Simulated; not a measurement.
Input file:

```yaml
crystal:
  periodic: [false, false, false]
  atoms:
    - {symbol: B, position_ang: [0.000000, 0.000000, 0.000000]}
    - {symbol: C, position_ang: [0.000000, 0.000000, 2.417000]}
basis:
  gaussian: {orbitals: STO-3G}
total_charge: 1
correlation: {method: fic_mrcisd_q_relaxed, electrons: all, active_space: {window: {electrons: 4, orbitals: 7}}}
```

```sh
$ dft run in.yaml --threads 1 --pin off --events-out ev --progress --plain --max-ram 2393MiB
```

Task: Roughly how long does this take on 1 thread of Arm Neoverse V2, shared host, and how much host memory?

Result: 0.63 s wall and 0.11 GiB.

```
122 factors; integrals over basis functions are off by at most 1.5e-4 eV
mean field evaluation 1: about -1662.8748 eV, gradient 3.0e0 eV
mean field evaluation 2: about -1662.8985 eV, gradient 2.9e0 eV
mean field evaluation 4: about -1662.9732 eV, gradient 8.7e-2 eV
mean field evaluation 8: about -1662.9730 eV, gradient 5.3e-5 eV
mean field evaluation 16: about -1661.1763 eV, gradient 5.5e-2 eV
mean field evaluation 32: about -1647.9701 eV, gradient 1.8e-4 eV
mean field evaluation 64: about -1661.1800 eV, gradient 6.5e-3 eV
mean field -1662.97301485 eV, -61.1131310920 hartree, gradient 5.7e-7 eV, S^2 0.000000; 8 other end points of the search recorded, 0 dependent functions left out; unrestricted orbitals would lower it
reference -1662.97301485 eV, -61.1131310920 hartree; 5, 5 occupied and 5, 5 virtual orbitals, 122 factors
state -1665.20902310 eV, -61.1953028797 hartree
contracted CI cycle   1: correlation 0.00000000 eV, 0.0000000000 hartree, residual 4.94e0 eV
contracted CI cycle   2: correlation -0.71227469 eV, -0.0261756120 hartree, residual 2.51e0 eV
contracted CI cycle   3: correlation -0.86685845 eV, -0.0318564606 hartree, residual 7.48e-1 eV
contracted CI cycle   4: correlation -0.88486299 eV, -0.0325181152 hartree, residual 4.38e-1 eV
contracted CI cycle   5: correlation -0.89153258 eV, -0.0327632181 hartree, residual 3.60e-1 eV
contracted CI cycle   6: correlation -0.89446993 eV, -0.0328711635 hartree, residual 2.43e-1 eV
contracted CI cycle   7: correlation -0.89602404 eV, -0.0329282761 hartree, residual 1.81e-1 eV
contracted CI cycle   8: correlation -0.89671142 eV, -0.0329535369 hartree, residual 1.01e-1 eV
contracted CI cycle   9: correlation -0.89688374 eV, -0.0329598696 hartree, residual 4.30e-2 eV
contracted CI cycle  10: correlation -0.89694737 eV, -0.0329622080 hartree, residual 3.35e-2 eV
contracted CI cycle  11: correlation -0.89698926 eV, -0.0329637474 hartree, residual 2.37e-2 eV
contracted CI cycle  12: correlation -0.89700006 eV, -0.0329641443 hartree, residual 1.29e-2 eV
contracted CI cycle  13: correlation -0.89700435 eV, -0.0329643020 hartree, residual 6.40e-3 eV
contracted CI cycle  14: correlation -0.89700530 eV, -0.0329643366 hartree, residual 3.12e-3 eV
contracted CI cycle  15: correlation -0.89700559 eV, -0.0329643473 hartree, residual 1.89e-3 eV
contracted CI cycle  16: correlation -0.89700564 eV, -0.0329643494 hartree, residual 1.15e-3 eV
state -1665.20902310 eV, -61.1953028797 hartree; corrected -1666.14114850 eV, -61.2295578564 hartree
Total energy: -1666.14114850 eV, -61.2295578564 hartree
```

Natural occupations: 1.8550 1.7333 0.1168 0.1168 0.0612 0.0612 0.0557.
